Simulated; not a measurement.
Program: an electronic-structure code.

Input file:

```yaml
crystal:
  periodic: [false, false, false]
  atoms:
    - { symbol: B, position_ang: [-0.821281, -0.397261, -0.546327] }
    - { symbol: B, position_ang: [0.252695, 0.712192, -0.579838] }
    - { symbol: C, position_ang: [0.102604, -0.367385, 0.596291] }
    - { symbol: H, position_ang: [-1.742136, -1.064006, -0.874876] }
    - { symbol: H, position_ang: [1.000607, 1.618836, -0.773246] }
    - { symbol: H, position_ang: [0.932251, 0.41767, 0.658887] }
    - { symbol: H, position_ang: [0.27527, -0.920046, 1.51912] }
magnetization:
  spin_polarized: true
basis:
  gaussian: { orbitals: "6-31G*" }
hamiltonian:
  xc: pbe0
md:
  timestep: 0.5
  n_steps: 25
  ensemble: nvt_nose_hoover
  temperature: 2000.0
  initial_velocities: maxwell_boltzmann
  seed: 690476
  masses: [{ species: B, mass: 0.0 }]
```

Run as:

```bash
$ dft run input.yaml --threads 1 --pin off --max-ram 2048MiB --backend cpu --events-out ev --progress --plain --runs-dir out
```

**Question.** What happens when this is run?

**Answer.** The program refused the input.

```
Error: invalid value for `md.masses[].mass`: must be finite and > 0; got 0 u
```

Timing: the PBE0/6-31G* dynamics run behind this (7 atoms in its input) lasted 0.02 s of wall time on one thread of Intel Xeon Platinum 8581C (Emerald Rapids). The host was shared, and the program was a development build.
